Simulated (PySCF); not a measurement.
# [NO2]− (nitrite) at FCI/STO-3G

What is the energy change on altering one bond length of [NO2]− (nitrite) at FCI/STO-3G? 

The results are computed with PySCF 2.14.0.

24 further runs of the same task are left out: 10 that didn't finish, 14 set aside as unsound or not needed.

## (1) The molecule

The species is [NO2]− (3 atoms), meant as a singlet with charge -1. SMILES: `O=N[O-]`. The shape is that of a PBE0-D4/def2-TZVPD optimisation.

Bond lengths: O1–N2 1.245 Å, N2–O3 1.245 Å. Angles: O1–N2–O3 116.8°.

## (2) The energy at FCI/STO-3G

Contents of job.py:

```python
from pyscf import gto, scf, mcscf
from pyscf import fci

mol = gto.M(
    atom='O 0.322840 0.992650 0.287620; N 0.325750 -0.245400 0.151990; O -0.648590 -0.747260 -0.439610',
    verbose=3,
    max_memory=1860,
    charge=-1,
    basis='sto-3g',
)

mf = scf.RHF(mol)
mf.conv_tol = 1e-10
mf.kernel()
if not mf.converged:
    mf = mf.newton().run(mf.mo_coeff, mf.mo_occ)

cas = mcscf.CASCI(mf, mf.mo_coeff.shape[-1] - 3, (mol.nelec[0] - 3, mol.nelec[1] - 3))  # full CI above the frozen core
cas.fcisolver = fci.direct_spin0.FCI(mol)  # even spin states alone
cas.kernel()
print('<S^2> = %.4f' % cas.fcisolver.spin_square(cas.ci, cas.ncas, cas.nelecas)[0])
etot = cas.e_tot
print(f'total energy: {etot:.8f} hartree')
```

Started as:

```
$ OMP_NUM_THREADS=1 python job.py
```

Standard output:

```text
converged SCF energy = -201.15577243744
CASCI E = -201.331816423278  E(CI) = -74.6734802377711  S^2 = 0.0000000
<S^2> = 0.0000
total energy: -201.33181642 hartree
```

It took 1.6 s on 1 thread of Arm Neoverse V1, shared host; peak memory 0.13 GiB.

## (3) The distorted shape, same level

Contents of input.py:

```python
from pyscf import gto, mcscf
from pyscf import fci

mol = gto.M(
    atom='''
O      2.819517     3.013866     1.885049
N      2.825016     0.674290     1.628745
O     -1.225657    -1.412117    -0.830743
''',
    basis='sto-3g',
    spin=0,
    max_memory=1860,
    verbose=3,
    unit='bohr',
    charge=-1,
)

mf = mol.RHF()
mf.conv_tol = 1e-10
mf.kernel()
if not mf.converged:
    mf = mf.newton().run(mf.mo_coeff, mf.mo_occ)

cas = mcscf.CASCI(mf, mf.mo_coeff.shape[-1] - 3, (mol.nelec[0] - 3, mol.nelec[1] - 3))  # full CI above the frozen core
cas.fcisolver = fci.direct_spin0.FCI(mol)  # even spin states alone
cas.kernel()
print('<S^2> = %.4f' % cas.fcisolver.spin_square(cas.ci, cas.ncas, cas.nelecas)[0])
etot = cas.e_tot
print(f'total energy: {etot:.8f} hartree')
```

Started as:

```
$ OMP_NUM_THREADS=1 python input.py
```

Standard output:

```text
converged SCF energy = -200.908650894296
CASCI E = -201.225673613446  E(CI) = -64.1052521364468  S^2 = 0.0000002
<S^2> = 0.0000
total energy: -201.22567361 hartree
```

Run time: 3 s. Hardware: 1 thread of Arm Neoverse V1, shared host; peak memory 0.13 GiB.

## (4) Summary of results

At FCI/STO-3G, 3 core orbitals frozen:

```
                                                              quantity          value
                                             first shape: total energy  -201.33182 Eh
                      first shape: HOMO energy (Hartree–Fock orbitals)        2.84 eV
                      first shape: LUMO energy (Hartree–Fock orbitals)       17.57 eV
    first shape: HOMO–LUMO gap (to an unbound level, set by the basis)       14.73 eV
              first shape: correlation energy (3 core orbitals frozen)     -176.0 mEh
                                         distorted shape: total energy  -201.22567 Eh
                  distorted shape: HOMO energy (Hartree–Fock orbitals)        7.32 eV
                  distorted shape: LUMO energy (Hartree–Fock orbitals)       11.32 eV
distorted shape: HOMO–LUMO gap (to an unbound level, set by the basis)        4.00 eV
          distorted shape: correlation energy (3 core orbitals frozen)     -317.0 mEh
     energy change with the N2–O3 bond stretched from 1.245 to 2.740 Å       2.888 eV
```

**Reading.** With the N2–O3 bond stretched from 1.245 to 2.740 Å the energy rises by 2.89 eV (279 kJ/mol). The first shape isn't relaxed at this level, so the change isn't measured from a minimum. The minimal basis adds a large error of its own. Mulliken charges (first shape) of the mean-field density run from -0.45 on O1 to -0.09 on N2; they depend strongly on the basis. The HOMO (first shape) lies at positive energy, 2.84 eV: the electron is unbound at this level or held by a compact basis; values depend on the basis. Mulliken charges (distorted shape) of the mean-field density run from -0.52 on N2 to -0.00 on O3; they depend strongly on the basis. The HOMO (distorted shape) lies at positive energy, 7.32 eV: the electron is unbound at this level or held by a compact basis; values depend on the basis.
